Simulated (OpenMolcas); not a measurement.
**triplet SiH2, step by step**

Wanted: a series of 9 runs (ROHF/pcseg-0, CASSCF(6,6)/pcseg-0, CASPT2(6,6)/pcseg-0, CASPT2[IPEA 0](6,6)/pcseg-0, SC-NEVPT2(6,6)/pcseg-0, PC-NEVPT2(6,6)/pcseg-0, MC-PDFT[tPBE](6,6)/pcseg-0, MRCI(6,6)/pcseg-0, and more) of triplet SiH2. 

Program for the calculation: OpenMolcas 26.06.

**1. The molecule**

SiH2 has 3 atoms, charge 0, and is taken as a triplet. As SMILES of the parent species, `[SiH2]`. Geometry: relaxed at PBE0-D4/def2-TZVP. That shape belongs to the parent species and isn't relaxed for this state.

Bond lengths: Si1–H2 1.525 Å, Si1–H3 1.525 Å. Angles: H2–Si1–H3 91.2°.

**2. The energy at ROHF/pcseg-0 (run 1)**

Contents of step1.inp:

```
* H2Si Hartree-Fock
>>> EXPORT MOLCAS_PRINT=2

&GATEWAY
 BasLib
 $CurrDir
 Coord
 3
 bohr
 Si    -0.92823347     0.88552566    -0.40364550
 H      1.58793686     1.09339554     0.98738190
 H     -0.65970339    -1.97892120    -0.58373640
 Basis
 pcseg-0
 Group
 NoSym

&SEWARD

&SCF
 UHF
 Spin
 3
 PrOrbitals
 1 1

&RASSCF
 FileOrb
 $Project.UnaOrb
 Spin
 3
 Nactel
 2 0 0
 Inactive
 7
 Ras2
 2
 OutOrbitals
 Canonical
 OrbListing
 Nothing
```

The basis set pcseg-0 is read from a file made from the Basis Set Exchange's data (not shown).

Launch:

```sh
$ export MOLCAS_MEM=1860
$ pymolcas step1.inp > step1.log
```

The log of the run:

```text
--- Start Module: gateway ---
[...]
--- Stop Module: gateway /rc=_RC_ALL_IS_WELL_ ---
[...]
      Basis functions           17
[...]
--- Start Module: scf ---
[...]
       Convergence after  14 Iterations
[...]
::    Total SCF energy                               -289.6078468801
[...]
      Total spin, S                                     1.0023651634
[...]
--- Stop Module: scf /rc=_RC_ALL_IS_WELL_ ---
[...]
--- Start Module: rasscf ---
[...]
      Number of active orbitals                  2
[...]
      Spin quantum number                      1.0
[...]
      Active orbitals                            2
[...]
      Number of CSFs                             1
[...]
      Number of root(s) required                 1
[...]
      Convergence after  7 iterations
[...]
      printout of CI-coefficients larger than  0.05 for root  1
      energy=    -289.606831
      conf/sym  11     Coeff  Weight
             1  uu   1.00000 1.00000
      Natural orbitals and occupation numbers for root  1
      sym 1:   1.000000   1.000000
      ************************************************************************************************************************
      *                                                    Final results                                                     *
[...]
::    RASSCF root number  1 Total energy:   -289.60683132
[...]
      Total electronic charge=   16.000000
      Total            charge=   -0.000000
[...]
      Dipole Moment (debye):
      Origin of the operator (angstrom)=   -0.4417    0.4214   -0.1921
                   X= -7.8622E-01               Y=  7.5009E-01               Z= -3.4188E-01           Total=  1.1391E+00
      Quadrupole Moment (debye*angstrom):
[...]
--- Stop Module: rasscf /rc=_RC_ALL_IS_WELL_ ---
[...]
```

It took 4.5 s on 1 thread of AMD EPYC 7R43 (Zen 3), shared host; peak memory 0.37 GiB.

**3. A single-point energy at CASSCF(6,6)/pcseg-0 (run 2)**

Contents of step2.input:

```
&GATEWAY
BASLIB=$CurrDir
COORD
3
bohr
Si    -0.92823347     0.88552566    -0.40364550
H      1.58793686     1.09339554     0.98738190
H     -0.65970339    -1.97892120    -0.58373640
BASIS=pcseg-0
GROUP=NoSym
&SEWARD
&RASSCF
FILEORB=$CurrDir/step1.RasOrb
SPIN=3
NACTEL=6 0 0
INACTIVE=5
RAS2=6
ORBLISTING=Nothing
```

The basis set pcseg-0 is read from a file made from the Basis Set Exchange's data (not shown).

Launch:

```sh
$ export MOLCAS_MEM=1860
$ pymolcas step2.input > step2.log
```

The log of the run:

```text
--- Start Module: gateway ---
[...]
--- Stop Module: gateway /rc=_RC_ALL_IS_WELL_ ---
--- Start Module: seward ---
[...]
      Basis functions           17
--- Stop Module: seward /rc=_RC_ALL_IS_WELL_ ---
[...]
--- Start Module: rasscf ---
[...]
      Number of active orbitals                  6
[...]
      Spin quantum number                      1.0
[...]
      Active orbitals                            6
[...]
      Number of CSFs                           189
[...]
      Number of root(s) required                 1
[...]
      Convergence after 11 iterations
[...]
      printout of CI-coefficients larger than  0.05 for root  1
      energy=    -289.645170
      conf/sym  111111     Coeff  Weight
             1  22uu00  -0.98102 0.96240
            22  ud2uu0   0.07055 0.00498
            74  20uu20   0.08161 0.00666
            80  20uu02   0.05921 0.00351
            88  uduuud   0.07386 0.00546
      Natural orbitals and occupation numbers for root  1
      sym 1:   1.975930   1.956223   1.005174   1.000000   0.034167   0.028506
      ************************************************************************************************************************
      *                                                    Final results                                                     *
[...]
::    RASSCF root number  1 Total energy:   -289.64516956
[...]
      Total electronic charge=   16.000000
      Total            charge=   -0.000000
[...]
      Dipole Moment (debye):
      Origin of the operator (angstrom)=   -0.4417    0.4214   -0.1921
                   X= -5.5536E-01               Y=  5.2985E-01               Z= -2.4150E-01           Total=  8.0466E-01
      Quadrupole Moment (debye*angstrom):
[...]
--- Stop Module: rasscf /rc=_RC_ALL_IS_WELL_ ---
[...]
```

It took 3.9 s on 1 thread of AMD EPYC 7R43 (Zen 3), shared host; peak memory 0.36 GiB.

Runs 3 to 8 aren't shown in full; the table further down has their settings and results.

**4. The energy at MRACPF(6,6)/pcseg-0 (run 9)**

Contents of step9.inp:

```
&GATEWAY
BasLib = $CurrDir
Coord
3
bohr
Si    -0.92823347     0.88552566    -0.40364550
H      1.58793686     1.09339554     0.98738190
H     -0.65970339    -1.97892120    -0.58373640
Basis = pcseg-0
Group = NoSym
&SEWARD
&RASSCF
FileOrb = $CurrDir/step2.RasOrb
Spin = 3
Nactel = 6 0 0
Inactive = 5
Ras2 = 6
OrbListing = Nothing
&MOTRA
LumOrb
Frozen = 5
&GUGA
Electrons = 6
Spin = 3
Inactive = 0
Active = 6
CIAll = 1
&MRCI
ACPF
```

The basis set pcseg-0 is read from a file made from the Basis Set Exchange's data (not shown).

Launch:

```sh
$ export MOLCAS_MEM=1860
$ pymolcas step9.inp > step9.log
```

The log of the run:

```text
--- Start Module: gateway ---
[...]
--- Stop Module: gateway /rc=_RC_ALL_IS_WELL_ ---
[...]
      Basis functions           17
[...]
      Number of active orbitals                  6
[...]
      Spin quantum number                      1.0
[...]
      Active orbitals                            6
[...]
      Number of CSFs                           189
[...]
      Number of root(s) required                 1
[...]
      Convergence after  4 iterations
[...]
      printout of CI-coefficients larger than  0.05 for root  1
      energy=    -289.645170
      conf/sym  111111     Coeff  Weight
             1  22uu00  -0.98102 0.96240
            22  ud2uu0   0.07055 0.00498
            74  20uu20   0.08161 0.00666
            80  20uu02   0.05921 0.00351
            88  uduuud   0.07386 0.00546
      Natural orbitals and occupation numbers for root  1
      sym 1:   1.975930   1.956223   1.005174   1.000000   0.034167   0.028506
      ************************************************************************************************************************
      *                                                    Final results                                                     *
[...]
::    RASSCF root number  1 Total energy:   -289.64516956
[...]
      Dipole Moment (debye):
      Origin of the operator (angstrom)=   -0.4417    0.4214   -0.1921
                   X= -5.5536E-01               Y=  5.2985E-01               Z= -2.4150E-01           Total=  8.0466E-01
      Quadrupole Moment (debye*angstrom):
[...]
      *** WARNING: Default frozen orbitals is overwritten by user input.
      *** Default values:   2
[...]
--- Start Module: guga ---
[...]
--- Stop Module: guga /rc=_RC_ALL_IS_WELL_ ---
--- Start Module: mrci ---
[...]
       USE THE DEFAULT ACPF G-VALUE GFAC=  0.33333333333333331
[...]
    MR ACPF CALCULATION.
[...]
            REFERENCE CI ENERGY:  -289.64516956
[...]
        ACPF CORRELATION ENERGY:    -0.01733824
                    ACPF ENERGY:  -289.66250780
[...]
      Total electronic charge=   16.000000
      Total            charge=   -0.000000
[...]
  ACPF State   1     Total energy:   -289.66250780
[...]
--- Stop Module: mrci /rc=_RC_ALL_IS_WELL_ ---
[...]
```

Run time: 3.9 s. Hardware: 1 thread of AMD EPYC 7R43 (Zen 3), shared host; peak memory 0.37 GiB.

**5. The series**

```tsv
run	level	active rule	inactive	energy (Eh)	dipole moment (D) of the reference	wall time
1	ROHF/pcseg-0	–	–	-289.606831	1.14	4.5 s
2	CASSCF(6,6)/pcseg-0	full valence	5	-289.645170	0.80	3.9 s
3	CASPT2(6,6)/pcseg-0	full valence	5	-289.658656	0.80	4.5 s
4	CASPT2[IPEA 0](6,6)/pcseg-0	full valence	5	-289.659448	0.80	3.6 s
5	SC-NEVPT2(6,6)/pcseg-0	full valence	5	-289.657450	0.80	3.6 s
6	PC-NEVPT2(6,6)/pcseg-0	full valence	5	-289.657661	0.80	3.6 s
7	MC-PDFT[tPBE](6,6)/pcseg-0	full valence	5	-290.053610	0.80	3.9 s
8	MRCI(6,6)/pcseg-0	full valence	5	-289.662381	0.80	3.9 s
9	MRACPF(6,6)/pcseg-0	full valence	5	-289.662508	0.80	3.9 s
```

**6. Summary of results**

| quantity | value |
| --- | --- |
| run 9, MRACPF(6,6)/pcseg-0: total energy | -289.66251 Eh |
| run 9, MRACPF(6,6)/pcseg-0: dipole moment (CASSCF density) | 0.80 D |

**Reading.** Below the ROHF energy at the same shape and in the same basis (pcseg-0): CASSCF(6,6) -38.3 mEh; CASPT2(6,6) -51.8 mEh; CASPT2[IPEA 0](6,6) -52.6 mEh; SC-NEVPT2(6,6) -50.6 mEh; PC-NEVPT2(6,6) -50.8 mEh; MRCI(6,6) -55.5 mEh. Active-space methods hold only the correlation inside their space unless a perturbation or CI step follows. All runs together took 35 s, the longest 4.5 s.
